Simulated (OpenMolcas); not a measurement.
**A workflow on CH3 (methyl radical)**

Wanted: the energy (UHF/3-21G), then the energy (CASSCF(3,3)/3-21G), then the energy (CASPT2(3,3)/3-21G), then the energy (SC-NEVPT2(3,3)/3-21G), then the energy (MRCI(3,3)/3-21G) of CH3 (methyl radical). 

The calculation is run with OpenMolcas 26.06.

## (1) The structure to begin with

The species is CH3 (4 atoms), meant as a doublet with charge 0. As SMILES, `[CH3]`. The C1–H2 distance was set to 2.160 Å, away from the relaxed value. At this shape a bond of the SMILES string is far longer than usual.

Bond lengths: C1–H3 1.080 Å, C1–H4 1.080 Å. Angles: H3–C1–H4 120.0°.

## (2) The energy at UHF/3-21G (run 1)

File input.xyz:

```xyz
4

C     -0.091197    -0.901871    -0.587181
H      0.091200     0.901900     0.587200
H     -0.974397    -1.069471    -1.185881
H      0.700803    -1.636171    -0.575781
```

File step1.inp:

```
* CH3 Hartree-Fock

&gateway
  baslib
  $CurrDir
  coord
  input.xyz
  basis
  3-21G
  group
  NoSym

&seward

&scf
  uhf
  spin
  2
  scramble
  0.25
  prorbitals
  1 1
```

The basis set 3-21G is read from a file made from the Basis Set Exchange's data (not shown).

The run is started by

```bash
$ export MOLCAS_MEM=1860
$ pymolcas step1.inp > step1.log
```

Output (excerpt; [...] marks lines left out):

```text
--- Start Module: gateway ---
[...]
--- Stop Module: gateway /rc=_RC_ALL_IS_WELL_ ---
--- Start Module: seward ---
[...]
      Basis functions           15
--- Stop Module: seward /rc=_RC_ALL_IS_WELL_ ---
--- Start Module: scf ---
[...]
       Convergence after  26 Iterations
[...]
::    Total SCF energy                                -39.2131566698
[...]
      Total spin, S                                     0.8520427045
[...]
      Total electronic charge=    9.000000
      Total            charge=   -0.000000
[...]
      Dipole Moment (debye):
      Origin of the operator (angstrom)=   -0.0851   -0.8414   -0.5478
                   X= -5.3580E-02               Y= -5.2981E-01               Z= -3.4501E-01           Total=  6.3451E-01
      Quadrupole Moment (debye*angstrom):
[...]
--- Stop Module: scf /rc=_RC_ALL_IS_WELL_ ---
[...]
```

It took 1.6 s on 1 thread of Arm Neoverse V2, shared host; peak memory 0.37 GiB.

## (3) The energy at CASSCF(3,3)/3-21G (run 2)

input.xyz is that of step 2.

File step2.inp:

```
* CH3 CASSCF

&gateway
 baslib = $CurrDir
 coord = input.xyz
 basis = 3-21G
 group = NoSym

&seward

&rasscf
 fileorb = $CurrDir/step1.UnaOrb
 spin = 2
 nactel = 3 0 0
 inactive = 3
 ras2 = 3
 orblisting = Nothing
```

The basis set 3-21G is read from a file made from the Basis Set Exchange's data (not shown).

The run is started by

```bash
$ export MOLCAS_MEM=1860
$ pymolcas step2.inp > step2.log
```

Output (excerpt; [...] marks lines left out):

```text
--- Start Module: gateway ---
[...]
--- Stop Module: gateway /rc=_RC_ALL_IS_WELL_ ---
--- Start Module: seward ---
[...]
      Basis functions           15
--- Stop Module: seward /rc=_RC_ALL_IS_WELL_ ---
--- Start Module: rasscf ---
[...]
      Number of active orbitals                  3
[...]
      Spin quantum number                      0.5
[...]
      Active orbitals                            3
[...]
      Number of CSFs                             8
[...]
      Number of root(s) required                 1
[...]
      Convergence after  7 iterations
[...]
      printout of CI-coefficients larger than  0.05 for root  1
      energy=     -39.225083
      conf/sym  111     Coeff  Weight
             1  2u0  -0.87609 0.76753
             4  udu   0.25715 0.06612
             6  uud   0.14846 0.02204
             8  0u2  -0.37988 0.14431
      Natural orbitals and occupation numbers for root  1
      sym 1:   1.623219   1.000000   0.376781
      ************************************************************************************************************************
      *                                                    Final results                                                     *
[...]
::    RASSCF root number  1 Total energy:    -39.22508264
[...]
      Total electronic charge=    9.000000
      Total            charge=   -0.000000
[...]
      Dipole Moment (debye):
      Origin of the operator (angstrom)=   -0.0851   -0.8414   -0.5478
                   X= -5.5246E-02               Y= -5.4632E-01               Z= -3.5576E-01           Total=  6.5428E-01
      Quadrupole Moment (debye*angstrom):
[...]
--- Stop Module: rasscf /rc=_RC_ALL_IS_WELL_ ---
[...]
```

Run time: 1.4 s. Hardware: 1 thread of Arm Neoverse V2, shared host; peak memory 0.37 GiB.

## (4) The energy at CASPT2(3,3)/3-21G (run 3)

input.xyz is that of step 3.

File step3.inp:

```
&GATEWAY
BASLIB
$CurrDir
COORD
input.xyz
BASIS
3-21G
GROUP
NoSym
&SEWARD
&RASSCF
FILEORB
$CurrDir/step2.RasOrb
SPIN
2
NACTEL
3 0 0
INACTIVE
3
RAS2
3
ORBLISTING
Nothing
&CASPT2
IMAGINARY
0.1
FROZEN
1
```

The basis set 3-21G is read from a file made from the Basis Set Exchange's data (not shown).

The run is started by

```bash
$ export MOLCAS_MEM=1860
$ pymolcas step3.inp > step3.log
```

Output (excerpt; [...] marks lines left out):

```text
--- Start Module: gateway ---
[...]
--- Stop Module: gateway /rc=_RC_ALL_IS_WELL_ ---
[...]
      Basis functions           15
[...]
--- Start Module: rasscf ---
[...]
      Number of active orbitals                  3
[...]
      Spin quantum number                      0.5
[...]
      Active orbitals                            3
[...]
      Number of CSFs                             8
[...]
      Number of root(s) required                 1
[...]
      Convergence after  4 iterations
[...]
      printout of CI-coefficients larger than  0.05 for root  1
      energy=     -39.225083
      conf/sym  111     Coeff  Weight
             1  2u0  -0.87609 0.76753
             4  udu   0.25715 0.06612
             6  uud   0.14846 0.02204
             8  0u2  -0.37988 0.14431
      Natural orbitals and occupation numbers for root  1
      sym 1:   1.623219   1.000000   0.376781
      ************************************************************************************************************************
      *                                                    Final results                                                     *
[...]
::    RASSCF root number  1 Total energy:    -39.22508264
[...]
      Total electronic charge=    9.000000
      Total            charge=   -0.000000
[...]
      Dipole Moment (debye):
      Origin of the operator (angstrom)=   -0.0851   -0.8414   -0.5478
                   X= -5.5246E-02               Y= -5.4631E-01               Z= -3.5576E-01           Total=  6.5427E-01
      Quadrupole Moment (debye*angstrom):
[...]
--- Stop Module: rasscf /rc=_RC_ALL_IS_WELL_ ---
--- Start Module: caspt2 ---
[...]
 ###    WARNING: User changed nr of frozen orbitals.                         ###
 ###############################################################################
[...]
      E2 (Variational):          -0.0595883023
      Total energy:             -39.2846709444
[...]
      Reference weight:           0.97751
[...]
::    CASPT2 Root  1     Total energy:    -39.28467094
[...]
--- Stop Module: caspt2 /rc=_RC_ALL_IS_WELL_ ---
[...]
```

It took 1.4 s on 1 thread of Arm Neoverse V2, shared host; peak memory 0.37 GiB.

## (5) A single-point energy at SC-NEVPT2(3,3)/3-21G (run 4)

input.xyz is that of step 4.

File step4.input:

```
&GATEWAY
BASLIB=$CurrDir
COORD=input.xyz
BASIS=3-21G
GROUP=NoSym
&SEWARD
&RASSCF
FILEORB=$CurrDir/step2.RasOrb
SPIN=2
NACTEL=3 0 0
INACTIVE=3
RAS2=3
ORBLISTING=Nothing
&CASPT2
SC-NEVPT2
FROZEN=1
```

The basis set 3-21G is read from a file made from the Basis Set Exchange's data (not shown).

The run is started by

```bash
$ export MOLCAS_MEM=1860
$ pymolcas step4.input > step4.log
```

Output (excerpt; [...] marks lines left out):

```text
--- Start Module: gateway ---
[...]
--- Stop Module: gateway /rc=_RC_ALL_IS_WELL_ ---
[...]
      Basis functions           15
[...]
--- Start Module: rasscf ---
[...]
      Number of active orbitals                  3
[...]
      Spin quantum number                      0.5
[...]
      Active orbitals                            3
[...]
      Number of CSFs                             8
[...]
      Number of root(s) required                 1
[...]
      Convergence after  4 iterations
[...]
      printout of CI-coefficients larger than  0.05 for root  1
      energy=     -39.225083
      conf/sym  111     Coeff  Weight
             1  2u0  -0.87609 0.76753
             4  udu   0.25715 0.06612
             6  uud   0.14846 0.02204
             8  0u2  -0.37988 0.14431
      Natural orbitals and occupation numbers for root  1
      sym 1:   1.623219   1.000000   0.376781
      ************************************************************************************************************************
      *                                                    Final results                                                     *
[...]
::    RASSCF root number  1 Total energy:    -39.22508264
[...]
      Total electronic charge=    9.000000
      Total            charge=   -0.000000
[...]
      Dipole Moment (debye):
      Origin of the operator (angstrom)=   -0.0851   -0.8414   -0.5478
                   X= -5.5246E-02               Y= -5.4631E-01               Z= -3.5576E-01           Total=  6.5427E-01
      Quadrupole Moment (debye*angstrom):
[...]
--- Stop Module: rasscf /rc=_RC_ALL_IS_WELL_ ---
--- Start Module: caspt2 ---
[...]
 ###    WARNING: User changed nr of frozen orbitals.                         ###
 ###############################################################################
[...]
      E2 (Variational):          -0.0581462702
[...]
      E2 (Variational):          -0.0580261862
      Total energy:             -39.2831088283
[...]
      Reference weight:           0.97854
[...]
::    SC-NEVPT2 Root  1     Total energy:    -39.28310883
[...]
--- Stop Module: caspt2 /rc=_RC_ALL_IS_WELL_ ---
[...]
```

It took 1.4 s on 1 thread of Arm Neoverse V2, shared host; peak memory 0.37 GiB.

## (6) The energy at MRCI(3,3)/3-21G (run 5)

input.xyz is that of step 5.

File step5.input:

```
>>> EXPORT MOLCAS_PRINT=2

&GATEWAY
 BASLIB
 $CurrDir
 COORD
 input.xyz
 BASIS
 3-21G
 GROUP
 NoSym

&SEWARD

&RASSCF
 FILEORB
 $CurrDir/step2.RasOrb
 SPIN
 2
 NACTEL
 3 0 0
 INACTIVE
 3
 RAS2
 3
 ORBLISTING
 Nothing

&MOTRA
 LUMORB
 FROZEN
 1

&GUGA
 ELECTRONS
 7
 SPIN
 2
 INACTIVE
 2
 ACTIVE
 3
 CIALL
 1

&MRCI
 SDCI
```

The basis set 3-21G is read from a file made from the Basis Set Exchange's data (not shown).

The run is started by

```bash
$ export MOLCAS_MEM=1860
$ pymolcas step5.input > step5.log
```

Output (excerpt; [...] marks lines left out):

```text
--- Start Module: gateway ---
[...]
--- Stop Module: gateway /rc=_RC_ALL_IS_WELL_ ---
[...]
      Basis functions           15
[...]
      Number of active orbitals                  3
[...]
      Spin quantum number                      0.5
[...]
      Active orbitals                            3
[...]
      Number of CSFs                             8
[...]
      Number of root(s) required                 1
[...]
      Convergence after  4 iterations
[...]
      printout of CI-coefficients larger than  0.05 for root  1
      energy=     -39.225083
      conf/sym  111     Coeff  Weight
             1  2u0  -0.87609 0.76753
             4  udu   0.25715 0.06612
             6  uud   0.14846 0.02204
             8  0u2  -0.37988 0.14431
      Natural orbitals and occupation numbers for root  1
      sym 1:   1.623219   1.000000   0.376781
      ************************************************************************************************************************
      *                                                    Final results                                                     *
[...]
::    RASSCF root number  1 Total energy:    -39.22508264
[...]
      Dipole Moment (debye):
      Origin of the operator (angstrom)=   -0.0851   -0.8414   -0.5478
                   X= -5.5246E-02               Y= -5.4631E-01               Z= -3.5576E-01           Total=  6.5427E-01
      Quadrupole Moment (debye*angstrom):
[...]
      *** WARNING: Default frozen orbitals is overwritten by user input.
      *** Default values:   1
[...]
--- Start Module: guga ---
[...]
--- Stop Module: guga /rc=_RC_ALL_IS_WELL_ ---
--- Start Module: mrci ---
[...]
       (But an ACPF correction will be computed)
       USE THE DEFAULT ACPF G-VALUE GFAC=  0.28571428571428570
[...]
                      CI ENERGY:   -39.29742904
[...]
                ACPF CORRECTION:    -0.00192925
[...]
      Total electronic charge=    9.000000
      Total            charge=    0.000000
[...]
     ACPF CORRECTION:     -0.00192925
[...]
  CI State   1     Total energy:    -39.29742904     QDav:     -0.00273007     QACPF:     -0.00192925
[...]
--- Stop Module: mrci /rc=_RC_ALL_IS_WELL_ ---
[...]
```

It took 1.5 s on 1 thread of Arm Neoverse V2, shared host; peak memory 0.37 GiB.

## (7) Outcome

```
                                                   quantity         value
                             run 1, UHF/3-21G: total energy  -39.21316 Eh
                            run 1, UHF/3-21G: dipole moment        0.63 D
       run 1, UHF/3-21G: HOMO energy (highest over α and β)     -11.25 eV
        run 1, UHF/3-21G: LUMO energy (lowest over α and β)       3.75 eV
                                     run 1, UHF/3-21G: ⟨S²⟩         1.578
                     run 2, CASSCF(3,3)/3-21G: total energy  -39.22508 Eh
   run 2, CASSCF(3,3)/3-21G: dipole moment (CASSCF density)        0.65 D
                     run 3, CASPT2(3,3)/3-21G: total energy  -39.28467 Eh
   run 3, CASPT2(3,3)/3-21G: dipole moment (CASSCF density)        0.65 D
                  run 4, SC-NEVPT2(3,3)/3-21G: total energy  -39.28311 Eh
run 4, SC-NEVPT2(3,3)/3-21G: dipole moment (CASSCF density)        0.65 D
                       run 5, MRCI(3,3)/3-21G: total energy  -39.29743 Eh
     run 5, MRCI(3,3)/3-21G: dipole moment (CASSCF density)        0.65 D
```

**Reading.** ⟨S²⟩ (run 1, UHF/3-21G) is 1.58 where a pure doublet has 0.75: the reference is spin-contaminated. Mulliken charges (run 1, UHF/3-21G) run from -0.39 on C1 to +0.19 on H3. Mulliken charges (run 2, CASSCF(3,3)/3-21G) run from -0.40 on C1 to +0.20 on H3. Mulliken charges (run 3, CASPT2(3,3)/3-21G) of the CASSCF density run from -0.40 on C1 to +0.20 on H3.
